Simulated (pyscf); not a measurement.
Structures and frequencies: ωB97X-D3(BJ)/def2-SVP in PySCF.

Problem. H₂N–Zr(OH)(Cl)–Cl + hydrogen chloride (HCl) → H₂N–Zr(Cl)(Cl)–Cl + water (H₂O)
Surface: singlet. Broken: O–Zr, Cl–H. Formed: Cl–Zr, H–O. Give ΔE‡ and ΔE from ωB97M-D3(BJ)/def2-TZVP, relative to the separated reactants.

Solution. ΔE‡ = 5.7 kJ/mol, ΔE = -17.5 kJ/mol. Zero-point energy shifts the barrier by +1.8 kJ/mol. It is a four-centre exchange, with an imaginary mode of 510i cm⁻¹. On the reactant side the descent ends in an adduct with a Cl–Zr contact, 22.1 kJ/mol under the separated species and 10.8 kJ/mol under the saddle at ωB97X-D3(BJ)/def2-TZVP. On the product side the descent ends in an adduct with a O–Zr contact (not fully relaxed), 85.3 kJ/mol under the separated species and 105.8 kJ/mol under the saddle at ωB97X-D3(BJ)/def2-TZVP. What is counted as formed (Cl–Zr) is already present as a longer contact in the reactant adduct; forming that adduct is a step of its own. What is counted as broken (O–Zr) persists as a longer contact in the product adduct; parting that adduct is a step of its own. At ωB97X-D3(BJ)/def2-TZVP the barrier from the zero used here is -11.3 kJ/mol. One saddle was located; it need not be the lowest between these sides. Elements past Kr carry the def2 core potentials, without spin-orbit coupling.
